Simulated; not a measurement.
Starting geometry of a relaxation: CH2 (intended: SMILES [CH2]), every atom displaced at random, sigma 0.10 A.

```xyz
3

C     -0.0658     0.3033     0.0672
H     -0.9460    -0.2197     0.0601
H      1.0119    -0.0836    -0.1273
```
Charge 0, spin multiplicity 3.

Calculation: frozen-core CCSD(T)/def2-TZVP, unrestricted.

After 6 energy evaluations the energy has fallen by 0.176 eV and the intended bonds are there. The end point (C2v): minimum.

Final geometry:
Distances (Å): C1–H2 1.080, C1–H3 1.080; angles (°): H2–C1–H3 133.7.

At the end point <S²> of the reference = 2.02. The multiplicity was held at 3; other spin states were not compared, and one may lie lower. Bonds are judged by distance (1.2 times the sum of covalent radii, 1.32 for bridging hydrogen, 1.5 where pieces are held stiffly; atoms across a flat four-ring of two O, N, S or halogen bridges, and doubly bridged s-block atoms, are not joined).
